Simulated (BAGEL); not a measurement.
# C2H2O (oxirene) at 4 levels

We compute a comparison of 4 runs (B3LYP/6-31G*, B3LYP/aug-cc-pVDZ, PBE0/aug-cc-pVDZ, RI-MP2/aug-cc-pVDZ) of C2H2O (oxirene). 

The calculation is run with BAGEL 1.2.2.

2 further runs of the same task are left out: 2 set aside as unsound or not needed.

### Step 1. The structure to begin with

C2H2O: 5 atoms, total charge 0, spin state singlet. As SMILES, `C1=CO1`. Geometry: relaxed at PBE0-D4/def2-TZVP.

Bond lengths: C1–C2 1.260 Å, C1–O3 1.481 Å, C2–O3 1.480 Å, C1–H4 1.071 Å, C2–H5 1.071 Å. Angles: C1–C2–O3 64.8°, C2–C1–O3 64.8°, C1–O3–C2 50.4°, C1–C2–H5 162.0°, O3–C2–H5 133.2°, C2–C1–H4 162.0°, O3–C1–H4 133.2°.

### Step 2. A single-point energy at B3LYP/6-31G(d) (density fitting with cc-pvqz-jkfit, spherical functions) (run 1)

The input, dft.json:

```json
{ "bagel" : [

{
  "title" : "molecule",
  "basis" : "6-31gs.json",
  "df_basis" : "cc-pvqz-jkfit",
  "angstrom" : true,
  "geometry" : [
    { "atom" : "C", "xyz" : [   -0.550820,   -0.179980,   -0.281690 ] },
    { "atom" : "C", "xyz" : [    0.460490,    0.413850,    0.178260 ] },
    { "atom" : "O", "xyz" : [    0.401180,   -1.038480,    0.459010 ] },
    { "atom" : "H", "xyz" : [   -1.479160,   -0.375050,   -0.779730 ] },
    { "atom" : "H", "xyz" : [    1.168330,    1.179640,    0.424140 ] }
  ]
},
{ "title" : "ks", "xc_func" : "b3lyp" },
{ "title" : "print", "file" : "orbitals.molden", "orbitals" : true }

]}
```

The basis set 6-31G* is read from a file made from the Basis Set Exchange's data (not shown).

Run with:

```console
$ BAGEL_NUM_THREADS=1 BAGEL dft.json > dft.out
```

The program printed:

```text
* using 1 threads per process

  ===============================================================
  ===============================================================

  *** Geometry ***

  { "atom" : "C", "xyz" : [     -1.040899,     -0.340113,     -0.532317 ] },
  { "atom" : "C", "xyz" : [      0.870200,      0.782063,      0.336863 ] },
  { "atom" : "O", "xyz" : [      0.758120,     -1.962443,      0.867403 ] },
  { "atom" : "H", "xyz" : [     -2.795207,     -0.708742,     -1.473476 ] },
  { "atom" : "H", "xyz" : [      2.207824,      2.229197,      0.801508 ] },

  Number of auxiliary basis functions:      420

  Since a DF basis is specified, we compute 2- and 3-index integrals:
    o Being stored without compression. Storage requirement is 0.007 GB

  Number of basis functions:       46
  Number of electrons      :       22

    * METHOD: MOLECULE                             0.12

  *** Kohn-Sham DFT ***

    * Removing 7815 points whose weight is below 1.00e-10
    * Grid points: 66715

  === Nuclear Repulsion ===
    61.8887488122

       - DIIS with orbital gradients will be used.

  === KS iteration (b3lyp / 6-31gs.json) ===
      0       -136.39312909          0.20110650           0.11
      1       -129.96422792          0.18227918           0.09
      2       -132.66537067          0.31628300           0.09
      3       -143.93081122          0.20648772           0.09
      4       -147.98746071          0.16969333           0.09
      5       -148.90419508          0.15467814           0.09
      6       -150.32012474          0.11827556           0.09
      7       -143.34160553          0.21159488           0.09
      8       -152.42692487          0.01391712           0.09
      9       -152.45557498          0.00641481           0.09
     10       -152.46205387          0.00082067           0.08
     11       -152.46210822          0.00049637           0.09
     12       -152.46213108          0.00028309           0.09
     13       -152.46214194          0.00001903           0.09
     14       -152.46214198          0.00000204           0.09
     15       -152.46214198          0.00000080           0.09
     16       -152.46214198          0.00000062           0.09
     17       -152.46214198          0.00000020           0.09
     18       -152.46214198          0.00000008           0.09
     19       -152.46214198          0.00000007           0.09
     20       -152.46214198          0.00000000           0.09
    * SCF iteration converged.

    * Permanent dipole moment:
           (    0.323772,    -0.838259,     0.370452) a.u.

    * METHOD: KS                                   2.04

    * METHOD: PRINT                                0.00

  ===============================================================
```

Run time: 2.4 s. Hardware: 1 thread of Arm Neoverse V2, shared host; peak memory 0.17 GiB.

### Step 3. The energy at B3LYP/aug-cc-pVDZ (density fitting with cc-pvqz-jkfit) (run 2)

The input, input.json:

```json
{ "bagel": [

{
  "title": "molecule",
  "basis": "aug-cc-pvdz.json",
  "df_basis": "cc-pvqz-jkfit",
  "angstrom": "true",
  "geometry": [
    { "atom": "C", "xyz": [   -0.550820,   -0.179980,   -0.281690 ] },
    { "atom": "C", "xyz": [    0.460490,    0.413850,    0.178260 ] },
    { "atom": "O", "xyz": [    0.401180,   -1.038480,    0.459010 ] },
    { "atom": "H", "xyz": [   -1.479160,   -0.375050,   -0.779730 ] },
    { "atom": "H", "xyz": [    1.168330,    1.179640,    0.424140 ] }
  ]
},
{
  "title": "ks",
  "xc_func": "b3lyp"
},
{
  "title": "print",
  "file": "orbitals.molden",
  "orbitals": "true"
}

]}
```

The basis set aug-cc-pVDZ is read from a file made from the Basis Set Exchange's data (not shown).

Run with:

```console
$ BAGEL_NUM_THREADS=1 BAGEL input.json > input.out
```

The program printed:

```text
* using 1 threads per process

  ===============================================================
  ===============================================================

  *** Geometry ***

  { "atom" : "C", "xyz" : [     -1.040899,     -0.340113,     -0.532317 ] },
  { "atom" : "C", "xyz" : [      0.870200,      0.782063,      0.336863 ] },
  { "atom" : "O", "xyz" : [      0.758120,     -1.962443,      0.867403 ] },
  { "atom" : "H", "xyz" : [     -2.795207,     -0.708742,     -1.473476 ] },
  { "atom" : "H", "xyz" : [      2.207824,      2.229197,      0.801508 ] },

  Number of auxiliary basis functions:      420

  Since a DF basis is specified, we compute 2- and 3-index integrals:
    o Being stored without compression. Storage requirement is 0.025 GB

  Number of basis functions:       87
  Number of electrons      :       22

    * METHOD: MOLECULE                             0.16

  *** Kohn-Sham DFT ***

    * Removing 7815 points whose weight is below 1.00e-10
    * Grid points: 66715

  === Nuclear Repulsion ===
    61.8887488122

       - DIIS with orbital gradients will be used.

  === KS iteration (b3lyp / aug-cc-pvdz.json) ===
      0       -135.68086585          0.11243357           0.22
      1       -125.81405677          0.15702757           0.22
      2       -136.26127822          0.17287767           0.22
      3       -150.91821028          0.05887544           0.22
      4       -151.84389949          0.04032766           0.21
      5       -152.34297891          0.02326929           0.22
      6       -152.30630739          0.02105532           0.22
      7       -152.48805178          0.00439947           0.22
      8       -152.49362154          0.00132467           0.22
      9       -152.49422525          0.00026909           0.21
     10       -152.49422591          0.00026711           0.22
     11       -152.49424638          0.00001954           0.22
     12       -152.49424651          0.00000174           0.21
     13       -152.49424651          0.00000147           0.22
     14       -152.49424651          0.00000010           0.22
     15       -152.49424651          0.00000001           0.22
    * SCF iteration converged.

    * Permanent dipole moment:
           (    0.303500,    -0.785764,     0.347248) a.u.

    * METHOD: KS                                   3.76

    * METHOD: PRINT                                0.01

  ===============================================================
```

Run time: 4.2 s. Hardware: 1 thread of Arm Neoverse V2, shared host; peak memory 0.28 GiB.

Run 3 isn't shown in full; the table further down has it.

### Step 4. A single-point energy at RI-MP2/aug-cc-pVDZ (density fitting with cc-pvqz-jkfit) (run 4)

The input, input.json:

```json
{ "bagel" : [

{
  "title" : "molecule",
  "basis" : "aug-cc-pvdz.json",
  "df_basis" : "cc-pvqz-jkfit",
  "angstrom" : true,
  "geometry" : [
    { "atom" : "C", "xyz" : [      -0.550820,      -0.179980,      -0.281690 ] },
    { "atom" : "C", "xyz" : [       0.460490,       0.413850,       0.178260 ] },
    { "atom" : "O", "xyz" : [       0.401180,      -1.038480,       0.459010 ] },
    { "atom" : "H", "xyz" : [      -1.479160,      -0.375050,      -0.779730 ] },
    { "atom" : "H", "xyz" : [       1.168330,       1.179640,       0.424140 ] }
  ]
},

{ "title" : "hf" },

{ "title" : "mp2", "ncore" : 3 }

]}
```

The basis set aug-cc-pVDZ is read from a file made from the Basis Set Exchange's data (not shown).

Run with:

```console
$ BAGEL_NUM_THREADS=1 BAGEL input.json > input.out
```

The program printed:

```text
* using 1 threads per process

  ===============================================================
  ===============================================================

  *** Geometry ***

  { "atom" : "C", "xyz" : [     -1.040899,     -0.340113,     -0.532317 ] },
  { "atom" : "C", "xyz" : [      0.870200,      0.782063,      0.336863 ] },
  { "atom" : "O", "xyz" : [      0.758120,     -1.962443,      0.867403 ] },
  { "atom" : "H", "xyz" : [     -2.795207,     -0.708742,     -1.473476 ] },
  { "atom" : "H", "xyz" : [      2.207824,      2.229197,      0.801508 ] },

  Number of auxiliary basis functions:      420

  Since a DF basis is specified, we compute 2- and 3-index integrals:
    o Being stored without compression. Storage requirement is 0.025 GB

  Number of basis functions:       87
  Number of electrons      :       22

    * METHOD: MOLECULE                             0.16

  *** RHF ***

  === Nuclear Repulsion ===
    61.8887488122

      * DIIS with orbital gradients will be used.

  === RHF iteration (aug-cc-pvdz.json) ===
      0       -151.43156042          0.01963430           0.04
      1       -151.53412789          0.01492102           0.04
      2       -151.60676113          0.00215356           0.04
      3       -151.60859721          0.00094152           0.04
      4       -151.60887510          0.00010926           0.04
      5       -151.60888441          0.00003121           0.04
      6       -151.60888543          0.00000782           0.04
      7       -151.60888550          0.00000248           0.04
      8       -151.60888551          0.00000070           0.04
      9       -151.60888551          0.00000023           0.04
     10       -151.60888551          0.00000009           0.04
     11       -151.60888551          0.00000004           0.04
     12       -151.60888551          0.00000001           0.04
     13       -151.60888551          0.00000000           0.04
    * SCF iteration converged.

    * Permanent dipole moment:
           (    0.337909,    -0.874832,     0.386615) a.u.

    * METHOD: HF                                   0.65

  *** RHF ***

  === Nuclear Repulsion ===
    61.8887488122

      * DIIS with orbital gradients will be used.

  === RHF iteration (aug-cc-pvdz.json) ===
      0       -151.60888551          0.00000000           0.04
    * SCF iteration converged.

    * Permanent dipole moment:
           (    0.337910,    -0.874832,     0.386615) a.u.

  === DF-MP2 calculation ===

    * freezing 3 orbitals
    * 3-index integral transformation done
    * assembly done

      MP2 correlation energy:   -0.4655113395      0.03

      MP2 total energy:       -152.0743968484

    * METHOD: MP2                                  0.12

  ===============================================================
```

It took 1.1 s on 1 thread of Arm Neoverse V2, shared host; peak memory 0.086 GiB.

### Step 5. All runs side by side

| run | level | frozen core orbitals | energy (Eh) | dipole moment (D) | HOMO energy (eV) | LUMO energy (eV) | wall time |
| --- | --- | --- | --- | --- | --- | --- | --- |
| 1 | B3LYP/6-31G* (density fitting with cc-pvqz-jkfit, spherical functions) | – | -152.462142 | 2.47 | -5.04 | -0.04 | 2.4 s |
| 2 | B3LYP/aug-cc-pVDZ (density fitting with cc-pvqz-jkfit) | – | -152.494247 | 2.32 | -5.68 | -0.83 | 4.2 s |
| 3 | PBE0/aug-cc-pVDZ (density fitting with cc-pvqz-jkfit) | – | -152.319458 | 2.30 | -5.90 | -0.53 | 4.8 s |
| 4 | RI-MP2/aug-cc-pVDZ (density fitting with cc-pvqz-jkfit) | 3 | -152.074397 | – | – | – | 1.1 s |

### Step 6. Results

```
                                          quantity          value
                               run 4: total energy  -152.07440 Eh
run 4: correlation energy (3 core orbitals frozen)     -465.5 mEh
```

**Reading.** Over runs 1, 2, 3 the dipole moment (its size) runs from 2.30 D (PBE0/aug-cc-pVDZ) to 2.47 D (B3LYP/6-31G*). The two ends differ in method and basis. Over runs 1, 2, 3 the HOMO–LUMO gap runs from 4.85 eV (B3LYP/aug-cc-pVDZ) to 5.37 eV (PBE0/aug-cc-pVDZ). Totals of different functionals can't be ranked against each other. All runs together took 12 s, the longest 4.8 s.
